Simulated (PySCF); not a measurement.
## Partial charges of `CC#CC1CC1`

Compound: C6H8.
Structure used (GFN2-xTB), in Å, numbered top down from 1:
```xyz
14
C6H8 angstrom
C      2.9519    0.1295    0.0346
C      1.5496    0.0708    0.3878
C      0.3906    0.0216    0.6942
C     -0.9974   -0.0383    1.0339
C     -1.9351   -0.8358    0.1657
C     -2.0012    0.6576    0.1530
H      3.1442   -0.4997   -0.8347
H      3.2380    1.1548   -0.2017
H      3.5616   -0.2230    0.8666
H     -1.1864   -0.0361    2.1019
H     -2.7283   -1.3876    0.6476
H     -1.5178   -1.3316   -0.6976
H     -1.6291    1.1731   -0.7193
H     -2.8411    1.1441    0.6258
```

Density: PBE0/pcSseg-1 (PySCF); schemes: Mulliken, IAO, Hirshfeld and ESP-fitted. Isolated species at its GFN2-xTB geometry, gas phase.

What partial charge does each atom carry?

In e:

| atom | environment | Mulliken | IAO | Hirshfeld | ESP-fitted |
| --- | --- | --- | --- | --- | --- |
| C1 | propargylic carbon | -0.190 | -0.433 | -0.100 | -0.571 |
| C2 | alkyne carbon | -0.299 | -0.067 | -0.064 | +0.232 |
| C3 | alkyne carbon | +0.083 | -0.075 | -0.068 | -0.429 |
| C4 | propargylic carbon | -0.340 | -0.147 | -0.031 | +0.113 |
| C5 | three-membered-ring carbon | -0.179 | -0.281 | -0.082 | -0.324 |
| C6 | three-membered-ring carbon | -0.179 | -0.281 | -0.082 | -0.317 |
| H7 | methyl hydrogen | +0.143 | +0.168 | +0.057 | +0.187 |
| H8 | methyl hydrogen | +0.143 | +0.167 | +0.056 | +0.181 |
| H9 | methyl hydrogen | +0.144 | +0.169 | +0.058 | +0.176 |
| H10 | methine hydrogen | +0.143 | +0.164 | +0.056 | +0.131 |
| H11 | methylene hydrogen | +0.130 | +0.151 | +0.050 | +0.139 |
| H12 | methylene hydrogen | +0.136 | +0.157 | +0.050 | +0.172 |
| H13 | methylene hydrogen | +0.136 | +0.157 | +0.049 | +0.172 |
| H14 | methylene hydrogen | +0.130 | +0.151 | +0.050 | +0.137 |

Mean size of the charges over all atoms: ESP-fitted 0.234 e, IAO 0.184 e, Mulliken 0.170 e, Hirshfeld 0.061 e. Each set sums to the total charge, 0, to within 0.001 e. The Hirshfeld scheme divides the density at each point in proportion to the densities of the neutral, spherically averaged free atoms.

Lowest charge. The schemes don't all agree: Mulliken C4 (-0.340); IAO C1 (-0.433); Hirshfeld C1 (-0.100); ESP-fitted C1 (-0.571).

Highest charge. The schemes don't all agree: Mulliken H9 (+0.144); IAO H9 (+0.169); Hirshfeld H9 (+0.058); ESP-fitted C2 (+0.232).

How closely do the schemes follow one another over all atoms?

Correlation coefficient and root-mean-square difference: IAO with Hirshfeld 0.95, 0.146 e; IAO with ESP-fitted 0.83, 0.148 e; Mulliken with Hirshfeld 0.82, 0.136 e; Mulliken with IAO 0.81, 0.120 e; Hirshfeld with ESP-fitted 0.80, 0.219 e; Mulliken with ESP-fitted 0.38, 0.259 e.

How many electrons does the ESP-fitted scheme count on C2?

Z − q = 6 − (+0.232) = 5.768.

Sum the charges by element.

```
element  atoms  Mulliken     IAO  Hirshfeld  ESP-fitted
      C      6    -1.105  -1.285     -0.426      -1.295
      H      8    +1.104  +1.285     +0.426      +1.295
```

These values come from a run that also computed NMR shieldings. Time: 22 s of wall time; peak memory 0.68 GiB. Hardware: one thread of an Arm Neoverse N1, no GPU, shared host with 64 logical CPUs at a one-minute load of 56.
